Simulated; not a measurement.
Input file for the program: R-PBE/def2-TZVPPD on PH3 (SMILES P) with ghost functions. Files ending in .json are basis or fitting sets from the Basis Set Exchange.

Input:
```yaml
crystal:
  periodic: [false, false, false]
  atoms:
    - {symbol: P, position_ang: [0.16831307, 0.11784078, 4.09950644]}
    - {symbol: H, position_ang: [0.87470179, 0.98219870, 3.22470179]}
    - {symbol: H, position_ang: [0.46239426, -1.03718388, 3.33069503]}
    - {symbol: H, position_ang: [-1.07282266, 0.33700842, 3.44925447]}
basis:
  gaussian:
    orbitals: def2-TZVPPD.json
    ghost_atoms:
      - {symbol: Si, position_ang: [-0.22715473, -0.01711905, 0.00445102]}
      - {symbol: H, position_ang: [-0.54673780, 1.34543988, 0.48454813]}
      - {symbol: H, position_ang: [-1.15566798, -0.98985786, 0.62142424]}
      - {symbol: H, position_ang: [1.16441058, -0.35825056, 0.37385341]}
      - {symbol: H, position_ang: [-0.37105497, -0.06596733, -1.46884053]}
hamiltonian:
  xc: {name: PBE}
scf: {lower_state_search: off}
```

It printed:

```
WARN dft: RAYON_NUM_THREADS=1 ignored (pool sized by the plan → 1); use --threads N
Functional definition: PBE
these checks for a lower state are left out or cut short: stability, starts, cluster_reference, orbital_swaps, neighbouring_geometries, increment
integrals: 0.11 GiB planned
1003 factors; their error is unknown
mean field: 0.83 GiB planned
mean field evaluation 1: about -9332.1446 eV, gradient 1.6e1 eV
mean field evaluation 2: about -9332.4347 eV, gradient 1.5e1 eV
mean field evaluation 4: about -9333.0908 eV, gradient 6.2e-1 eV
mean field evaluation 8: about -9333.0748 eV, gradient 7.1e-3 eV
mean field -9333.07482970 eV, -342.9841738062 hartree, gradient 1.1e-6 eV, S^2 0.000000; 0 other end points of the search recorded, 0 dependent functions left out
reference -9333.07487175 eV, -342.9841753513 hartree; 9, 9 occupied and 206, 206 virtual orbitals, 1003 factors
Total energy: -9333.07487175 eV, -342.9841753513 hartree
Checks for a lower state left out: stability, starts, cluster_reference, orbital_swaps, neighbouring_geometries, increment
```

Self-consistency was reached.

Cost: roughly 2.4 core-seconds.
